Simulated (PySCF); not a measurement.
## C₃H₄O₂: calculation and literature

Molfile (atoms numbered from 1):
```
C3H4O2
     RDKit          3D

  9  8  0  0  0  0  0  0  0  0999 V2000
   -1.7175    0.1472   -0.0789 C   0  0  0  0  0  0  0  0  0  0  0  0
   -0.5105   -0.2152   -0.4681 C   0  0  0  0  0  0  0  0  0  0  0  0
    0.6040    0.5102   -0.0946 O   0  0  0  0  0  0  0  0  0  0  0  0
    1.7964    0.1007   -0.5133 C   0  0  0  0  0  0  0  0  0  0  0  0
    2.0323   -0.8499   -1.1965 O   0  0  0  0  0  0  0  0  0  0  0  0
   -1.8693    1.0146    0.5385 H   0  0  0  0  0  0  0  0  0  0  0  0
   -2.5801   -0.4200   -0.3722 H   0  0  0  0  0  0  0  0  0  0  0  0
   -0.2991   -1.0769   -1.0882 H   0  0  0  0  0  0  0  0  0  0  0  0
    2.5573    0.7953   -0.1207 H   0  0  0  0  0  0  0  0  0  0  0  0
  1  2  2  0
  2  3  1  0
  3  4  1  0
  4  5  2  0
  1  6  1  0
  1  7  1  0
  2  8  1  0
  4  9  1  0
M  END
```

The experiment to reproduce: δ 1H H8 7.33; H6 4.96; H7 4.66 ppm (measured; solution, not stated per compound (mostly CDCl3 or CCl4); Pretsch, Buehlmann, Badertscher, Structure Determination of Organic Compounds, 4th ed. (2009)). Coupling constants: 3J(H8,H7) (cis) 6.4 Hz, 3J(H8,H6) (trans) 13.9 Hz, 2J(H6,H7) -1.7 Hz.

- J: B3LYP/pcJ-1
- GFN2-xTB geometry
- PBE0/pcSseg-1 with gauge-including orbitals
- program: PySCF 2.14
- one conformer, non-relativistic, no solvent

Q: Set the calculated values beside the experiment.

A: 
Reference values: measured (solution, not stated per compound (mostly CDCl3 or CCl4); Pretsch, Buehlmann, Badertscher, Structure Determination of Organic Compounds, 4th ed. (2009)).
| atoms | quantity | reference | computed | computed, scaled |
| --- | --- | --- | --- | --- |
| H8 | δ 1H | 7.33 | 8.02 | 7.66 |
| H6 | δ 1H | 4.96 | 5.27 | 5.06 |
| H7 | δ 1H | 4.66 | 5.04 | 4.84 |

Computed shifts are σ(ref) − σ with the named reference compound (TMS for H and C) calculated as an isolated molecule at the same level. The measured values may be among those fitted. Empirical linear scaling, fitted to shifts measured mostly in CDCl3 for H and C (δ vs TMS): 1H (scatter 0.17 ppm rms, 0.18 ppm with the 4 outliers that the fit left out). A few per cent of atoms miss by over 2 rms, more outside the fitted compound classes.

Coupling constants in Hz:
| coupling | reference | computed | source |
| --- | --- | --- | --- |
| 3J(H8,H7) cis | 6.4 | 7.7 | measured; solution (compiled); Pretsch, Buehlmann, Badertscher, Structure Determination of Organic Compounds, 4th ed., Springer 2009 |
| 3J(H8,H6) trans | 13.9 | 15.3 | measured; solution (compiled); Pretsch, Buehlmann, Badertscher, Structure Determination of Organic Compounds, 4th ed., Springer 2009 |
| 2J(H6,H7) | -1.7 | -2.6 | measured; solution (compiled); Pretsch, Buehlmann, Badertscher, Structure Determination of Organic Compounds, 4th ed., Springer 2009 |

Q: How far are the unscaled 1H shifts from the references?

A: Mean signed difference +0.46 ppm, mean absolute 0.46 ppm over 3 comparisons; the largest is +0.69 ppm at H8 (hydrogen on an alkene carbon bearing oxygen).

Unscaled 3J(H,H) at this level run about 10 % above measured values.

Wall-clock times with 9 atoms in the input: PBE0/pcSseg-1 NMR shielding, 4.5 s; B3LYP/pcJ-1 indirect spin-spin coupling, 14 s. They ran on one thread (processor not recorded). This isn't a like-for-like benchmark.
